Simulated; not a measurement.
Input (MP2/def2-TZVP):

Input:
```yaml
crystal:
  periodic: [false, false, false]
  atoms:
    - {symbol: B, position_ang: [-0.00000000, -0.00000000, 0.00000000]}
    - {symbol: H, position_ang: [-1.14940675, -0.10568714, -0.28676459]}
    - {symbol: H, position_ang: [0.42885717, -0.56396088, 0.95528489]}
    - {symbol: H, position_ang: [0.72054958, 0.66964802, -0.66852031]}
basis:
  gaussian:
    orbitals: def2-TZVP
magnetization: {spin_polarized: false}
correlation: {method: mp2, electrons: outside_noble_gas}
relax: {f_tol: 0.003, max_steps: 100}
```

Output:

```
Functional definition: HF
these checks for a lower state are left out or cut short: cluster_reference
integrals: 0.01 GiB planned
378 factors; integrals over basis functions are off by at most 3.5e-4 eV
mean field: 0.05 GiB planned
mean field evaluation 1: about -717.9623 eV, gradient 9.8e0 eV
mean field evaluation 2: about -717.9625 eV, gradient 9.8e0 eV
mean field evaluation 4: about -718.3862 eV, gradient 1.5e-1 eV
mean field evaluation 8: about -718.3863 eV, gradient 5.8e-6 eV
mean field -718.38629719 eV, -26.4002094818 hartree, gradient 5.8e-6 eV, S^2 0.000000; 0 other end points of the search recorded, 0 dependent functions left out
1 core orbitals not correlated
reference -718.38629719 eV, -26.4002094818 hartree; 3, 3 occupied and 45, 45 virtual orbitals, 378 factors
densities: 0.06 GiB planned
second order -2.88303540 eV of doubles, -0.00000000 eV of singles
the calculation of the forces begins
relax step   1: F+E_penalty+E_count = -721.26933258 eV  Δ(F+E_penalty+E_count) = +0.000e0 eV  max|allowed force component| = 3.752e-3 eV/Å  Δτ_max = 0.0000 Å  (29 SCF iters, accepted)
these checks for a lower state are left out or cut short: starts, cluster_reference, orbital_swaps, neighbouring_geometries, increment
integrals: 0.01 GiB planned
378 factors; integrals over basis functions are off by at most 3.5e-4 eV
mean field: 0.05 GiB planned
mean field evaluation 16: about -718.3863 eV, gradient 3.1e-6 eV
mean field -718.38630682 eV, -26.4002098359 hartree, gradient 3.1e-6 eV, S^2 0.000000; 0 other end points of the search recorded, 0 dependent functions left out
1 core orbitals not correlated
reference -718.38630682 eV, -26.4002098359 hartree; 3, 3 occupied and 45, 45 virtual orbitals, 378 factors
densities: 0.06 GiB planned
second order -2.88302659 eV of doubles, -0.00000000 eV of singles
the calculation of the forces begins
relax step   2: F+E_penalty+E_count = -721.26933341 eV  Δ(F+E_penalty+E_count) = -8.313e-7 eV  max|allowed force component| = 9.689e-4 eV/Å  Δτ_max = 0.0001 Å  (19 SCF iters, accepted)
these checks for a lower state are left out or cut short: cluster_reference
integrals: 0.01 GiB planned
378 factors; integrals over basis functions are off by at most 3.5e-4 eV
mean field: 0.05 GiB planned
mean field -718.38630682 eV, -26.4002098359 hartree, gradient 3.1e-6 eV, S^2 0.000000; 1 other end points of the search recorded, 0 dependent functions left out
1 core orbitals not correlated
reference -718.38630682 eV, -26.4002098359 hartree; 3, 3 occupied and 45, 45 virtual orbitals, 378 factors
densities: 0.06 GiB planned
second order -2.88302659 eV of doubles, -0.00000000 eV of singles
the calculation of the forces begins
Total energy: -721.26933341 eV, -26.5061591090 hartree
Atom 0 at    -0.000000    -0.000000    -0.000000 Å, force    -0.000000    -0.000000    -0.000000 eV/Å
Atom 1 at    -1.149297    -0.105677    -0.286737 Å, force     0.000969     0.000089     0.000242 eV/Å
Atom 2 at     0.428816    -0.563907     0.955193 Å, force    -0.000361     0.000475    -0.000805 eV/Å
Atom 3 at     0.720480     0.669584    -0.668456 Å, force    -0.000607    -0.000564     0.000563 eV/Å
Dipole moment:     0.000000     0.000000     0.000000 e Å
Checks for a lower state left out: cluster_reference
```
